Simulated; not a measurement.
Spin states of formic acid, started from a rough parent molecule geometry. Each multiplicity (1, 3) was relaxed separately, from its own r2SCANh/def2-TZVP geometry; that of the singlet:

```xyz
5

O      0.7793    -0.5812    -0.0385
C     -0.4186     0.0135     0.0234
O     -0.5988     1.1944     0.0227
H      1.4442     0.1227    -0.0824
H     -1.2060    -0.7493     0.0747
```

Charge 0. Energies are electronic, without zero-point terms. Runs at multiplicity 5 are not shown (unconverged, doubtful or too high), so this orders the listed states alone. The multiplicity alone is fixed; the spatial state is the one that the search reached.

Problem. What spin state does frozen-core CCSD(T)/def2-TZVP (restricted for the singlet, unrestricted otherwise) prefer here?

Solution. Singlet < triplet. The singlet lies lowest; the triplet follows 102.2 kcal/mol above it.

```json
[
 {"state": "singlet", "ΔE (kcal/mol)": "0.0", "<S²> of the reference": "0.00", "point group": "Cs", "bonding": "same bonds", "Hessian": "minimum"},
 {"state": "triplet", "ΔE (kcal/mol)": "102.2", "<S²> of the reference": "2.01", "point group": "C1", "bonding": "same bonds", "Hessian": "minimum"}
]
```

- singlet: Bonds (Å): O1–C2 1.346, O1–H4 0.973, C2–O3 1.202, C2–H5 1.097; angles (°): C2–O1–H4 106.5, O1–C2–O3 125.0, O1–C2–H5 109.8, O3–C2–H5 125.2.
- triplet: Bonds (Å): O1–C2 1.380, O1–H4 0.968, C2–O3 1.356, C2–H5 1.094; angles (°): C2–O1–H4 107.8, O1–C2–O3 111.9, O1–C2–H5 112.5, O3–C2–H5 112.8.
